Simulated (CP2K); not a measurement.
# SiNH2Cl (SMILES N[Si]Cl) at PM6

What is the energy difference between two shapes of SiNH2Cl at PM6? 

Program for the calculation: CP2K 2026.2.

3 further runs of the same task are left out: 1 that didn't finish, 2 set aside as unsound or not needed.

**1. The system as given**

The species is SiNH2Cl (5 atoms), meant as a singlet with charge 0. As SMILES, `N[Si]Cl`. Geometry: relaxed at PBE0-D4/def2-TZVP. This is one conformer, not always the lowest.

Bond lengths: N1–Si2 1.701 Å, Si2–Cl3 2.104 Å, N1–H4 1.009 Å, N1–H5 1.010 Å. Angles: N1–Si2–Cl3 98.2°, Si2–N1–H4 121.0°, Si2–N1–H5 126.0°, H4–N1–H5 113.0°.

**2. A single-point energy at PM6**

Contents of mol.inp:

```
&force_eval
  method QS
  &dft
    charge 0
    multiplicity 1
    &qs
      method PM6
      eps_default 1.0E-10
      &se
        &coulomb
          cutoff [angstrom] 50
          rc_range [angstrom] 0
        &end coulomb
        &exchange
          cutoff [angstrom] 50
          rc_range [angstrom] 0
        &end exchange
      &end se
    &end qs
    &poisson
      periodic NONE
      poisson_solver ANALYTIC
    &end poisson
    &scf
      scf_guess ATOMIC
      eps_scf 1.0E-06
      max_scf 150
      added_mos 4
      &diagonalization
        algorithm STANDARD
      &end diagonalization
      &mixing
        method DIRECT_P_MIXING
        alpha 0.4
      &end mixing
    &end scf
    &print
      &moments
        periodic F
        reference COM
        max_moment 1
      &end moments
      &mo ON
        energies T
        occupation_numbers T
        ndigits 6
        &each
          qs_scf 0
        &end each
        add_last NUMERIC
      &end mo
      &hirshfeld OFF
      &end hirshfeld
    &end print
  &end dft
  &subsys
    &cell
      abc [angstrom] 17.1 19.7 18.3
      periodic NONE
    &end cell
    &coord
      SCALED T
      N    0.48619591   0.54448477   0.48605464
      Si   0.48806725   0.49752030   0.56400546
      Cl   0.53281579   0.40702792   0.51945355
      H    0.46718421   0.59297208   0.48640984
      H    0.50296784   0.52860660   0.43599454
    &end coord
  &end subsys
&end force_eval
&global
  project mol
  run_type ENERGY
  print_level MEDIUM
&end global
```

Launch:

```console
OMP_NUM_THREADS=1 cp2k.psmp -i mol.inp -o mol.out
```

Output, cut to the lines that bear on the results:

```text
CP2K| version string:                                       CP2K version 2026.2
[...]
 GLOBAL| Method name                                                        CP2K
[...]
 GLOBAL| Run type                                                         ENERGY
[...]
                             - Atoms:                                          5
[...]
                             - Spherical basis functions:                     24
[...]
 Number of electrons:                                                         18
[...]
     1 P_Mix/Diag. 0.40E+00    0.0     0.94036316       -16.4920782310 -1.65E+01
[...]
    17 DIIS/Diag.  0.15E-06    0.0     0.00000044       -19.6346057898 -6.76E-12
  *** SCF run converged in    17 steps ***
  Core-core repulsion energy [eV]:                            632.74315827491512
  Core Hamiltonian energy [eV]:                              -856.61446060538060
  Two-electron integral energy [eV]:                         -620.82698537643546
  Electronic energy [eV]:                                   -1167.02795329359833
  Total energy [eV]:                                         -534.28479501868321
  Atomic reference energy [eV]:                               534.15922031936657
  Heat of formation [kcal/mol]:                                -2.89582158950519
[...]
 SE_DIPOLE| Moment [Debye]          0.76680665      -2.55811789       0.50907608
 SE_DIPOLE| Derivative [a.u.]       0.00000000       0.00000000       0.00000000
 ENERGY| Total FORCE_EVAL ( QS ) energy [hartree]            -19.634605789810024
[...]
```

Run time: 1.2 s. Hardware: 1 thread of AMD EPYC 7R43 (Zen 3), shared host; peak memory 0.18 GiB.

**3. The distorted shape, same level**

Contents of qs.inp:

```
&GLOBAL
   PROJECT_NAME qs
   RUN_TYPE ENERGY
   PRINT_LEVEL MEDIUM
&END

&FORCE_EVAL
   METHOD QUICKSTEP
   &DFT
      &QS
         METHOD PM6
         EPS_DEFAULT 1.0E-10
         &SE
            &COULOMB
               CUTOFF [angstrom] 50
               RC_RANGE [angstrom] 0
            &END
            &EXCHANGE
               CUTOFF [angstrom] 50
               RC_RANGE [angstrom] 0
            &END
         &END
      &END
      &POISSON
         PERIODIC NONE
         POISSON_SOLVER ANALYTIC
      &END
      &SCF
         SCF_GUESS ATOMIC
         EPS_SCF 1.0E-06
         MAX_SCF 150
         ADDED_MOS 4
         &DIAGONALIZATION
            ALGORITHM STANDARD
         &END
         &MIXING
            METHOD DIRECT_P_MIXING
            ALPHA 0.4
         &END
      &END
      &PRINT
         &MOMENTS
            PERIODIC F
            REFERENCE COM
            MAX_MOMENT 1
         &END
         &MO ON
            ENERGIES T
            OCCUPATION_NUMBERS T
            NDIGITS 6
            &EACH
               QS_SCF 0
            &END
            ADD_LAST NUMERIC
         &END
         &HIRSHFELD OFF
         &END
      &END
   &END
   &SUBSYS
      &CELL
         ABC 17 19.9 18.3
         PERIODIC NONE
      &END
      &COORD
         SCALED T
         N    0.48632665   0.53934706   0.47546623
         Si   0.49294335   0.49897957   0.56373639
         Cl   0.53042412   0.40219394   0.51964628
         H    0.46957588   0.59780606   0.48186202
         H    0.51753824   0.53230902   0.43626361
      &END
   &END
&END
```

Launch:

```console
OMP_NUM_THREADS=1 cp2k.psmp -i qs.inp > qs.out 2>&1
```

Output, cut to the lines that bear on the results:

```text
CP2K| version string:                                       CP2K version 2026.2
[...]
 GLOBAL| Method name                                                        CP2K
[...]
 GLOBAL| Run type                                                         ENERGY
[...]
                             - Atoms:                                          5
[...]
                             - Spherical basis functions:                     24
[...]
 Number of electrons:                                                         18
[...]
     1 P_Mix/Diag. 0.40E+00    0.0     0.94811061       -16.6001494467 -1.66E+01
[...]
    17 DIIS/Diag.  0.12E-06    0.0     0.00000021       -19.6083668177 -2.60E-12
  *** SCF run converged in    17 steps ***
  Core-core repulsion energy [eV]:                            616.56633775132377
  Core Hamiltonian energy [eV]:                              -854.96773487822361
  Two-electron integral energy [eV]:                         -590.33879830146088
  Electronic energy [eV]:                                   -1150.13713402895405
  Total energy [eV]:                                         -533.57079627763017
  Atomic reference energy [eV]:                               534.15922031936657
  Heat of formation [kcal/mol]:                                13.56938183499963
[...]
 SE_DIPOLE| Moment [Debye]          0.01616392      -3.46760492      -0.51581995
 SE_DIPOLE| Derivative [a.u.]       0.00000000       0.00000000       0.00000000
 ENERGY| Total FORCE_EVAL ( QS ) energy [hartree]            -19.608366817738009
[...]
```

Wall time 1.1 s (1 thread of AMD EPYC 7R43 (Zen 3), shared host); peak memory 0.18 GiB.

**4. What came out**

At PM6:

| quantity | value |
| --- | --- |
| first shape: total energy | -19.63461 Eh |
| first shape: dipole moment | 2.72 D |
| first shape: HOMO energy | -8.27 eV |
| first shape: LUMO energy | -0.81 eV |
| first shape: HOMO–LUMO gap | 7.46 eV |
| first shape: heat of formation | -2.9 kcal/mol |
| distorted shape: total energy | -19.60837 Eh |
| distorted shape: dipole moment | 3.51 D |
| distorted shape: HOMO energy | -8.57 eV |
| distorted shape: LUMO energy | -1.12 eV |
| distorted shape: HOMO–LUMO gap | 7.45 eV |
| distorted shape: heat of formation | 13.6 kcal/mol |
| energy change with the atoms displaced | 0.714 eV |

**Reading.** With the atoms displaced the energy rises by 0.71 eV (68.9 kJ/mol). The first shape isn't relaxed at this level, so the change isn't measured from a minimum.
